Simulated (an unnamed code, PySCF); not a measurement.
Bond stretch in SMILES CC (C2H6), singlet. The C1–C5 bond (C1 also carries H, H, H; C5 carries H, H, H) is stretched with both fragments frozen at the PBE0/def2-TZVP optimised geometry.

Levels of theory: RKS-PBE = restricted PBE/cc-pVDZ run with the unnamed code; UKS-PBE = unrestricted PBE/cc-pVDZ (unnamed code); UKS-B3LYP = unrestricted B3LYP/cc-pVDZ (PySCF); UCCSD(T) = CCSD(T) on UHF/cc-pVDZ, 2 core orbitals frozen (PySCF).

Energies relative to the lowest point of each curve near equilibrium, in eV; the last columns give the difference from UCCSD(T):

| R / Å | RKS-PBE | UKS-PBE | UKS-B3LYP | UCCSD(T) | RKS-PBE − UCCSD(T) | UKS-PBE − UCCSD(T) | UKS-B3LYP − UCCSD(T) |
|---|---|---|---|---|---|---|---|
| 1.20 | 2.884 | 2.884 | 2.883 | 3.104 | -0.220 | -0.220 | -0.221 |
| 1.30 | 1.150 | 1.150 | 1.146 | 1.250 | -0.100 | -0.100 | -0.105 |
| 1.36 | 0.562 | 0.562 | 0.558 | 0.618 | -0.055 | -0.055 | -0.059 |
| 1.42 | 0.212 | 0.212 | 0.209 | 0.237 | -0.025 | -0.025 | -0.028 |
| 1.46 | 0.080 | 0.080 | 0.078 | 0.092 | -0.012 | -0.012 | -0.014 |
| 1.52 | 0.000 | 0.000 | 0.000 | 0.000 | 0.000 | 0.000 | 0.000 |
| 1.57 | 0.017 | 0.017 | 0.019 | 0.013 | 0.004 | 0.004 | 0.006 |
| 1.59 | 0.040 | 0.040 | 0.043 | 0.036 | 0.004 | 0.004 | 0.008 |
| 1.67 | 0.209 | 0.209 | 0.217 | 0.208 | 0.001 | 0.001 | 0.009 |
| 1.75 | 0.463 | 0.463 | 0.476 | 0.471 | -0.008 | -0.008 | 0.005 |
| 1.87 | 0.931 | 0.931 | 0.954 | 0.956 | -0.025 | -0.025 | -0.002 |
| 2.05 | 1.702 | 1.702 | 1.744 | 1.745 | -0.043 | -0.043 | -0.001 |
| 2.30 | 2.726 | 2.726 | 2.801 | 2.808 | -0.082 | -0.082 | -0.008 |
| 2.52 | 3.502 | 3.502 | 3.613 | 3.593 | -0.091 | -0.091 | 0.020 |
| 2.75 | 4.170 | 4.168 | 4.194 | 4.202 | -0.032 | -0.034 | -0.008 |
| 3.04 | 4.822 | 4.643 | 4.548 | 4.591 | 0.230 | 0.052 | -0.043 |
| 3.36 | 5.342 | 4.866 | 4.718 | 4.734 | 0.608 | 0.132 | -0.016 |
| 3.70 | 5.727 | 4.966 | 4.794 | 4.780 | 0.947 | 0.186 | 0.013 |
| 4.10 | 6.029 | 5.014 | 4.829 | 4.798 | 1.230 | 0.216 | 0.031 |
| 4.59 | 6.251 | 5.036 | 4.845 | 4.806 | 1.445 | 0.230 | 0.039 |
| 5.35 | 6.407 | 5.044 | 4.849 | 4.809 | 1.598 | 0.235 | 0.040 |

RKS-PBE is furthest from UCCSD(T) at 5.35 (1.598 eV, above); its mean absolute difference over the points is 0.322 eV.

UKS-PBE is furthest from UCCSD(T) at 5.35 (0.235 eV, above); its mean absolute difference over the points is 0.084 eV.

UKS-B3LYP is furthest from UCCSD(T) at 1.20 (-0.221 eV, below); its mean absolute difference over the points is 0.032 eV.

The restricted form behind RKS-PBE keeps the bonding electrons paired and can't separate into open-shell fragments. The unrestricted determinant behind UKS-PBE, UKS-B3LYP is spin-contaminated at 2.75 to 5.35 Å (<S²> up to 1.0, against 0.00 for a pure singlet). The unrestricted determinant behind UCCSD(T) is spin-contaminated at 2.30 to 5.35 Å (<S²> up to 1.0, against 0.00 for a pure singlet).
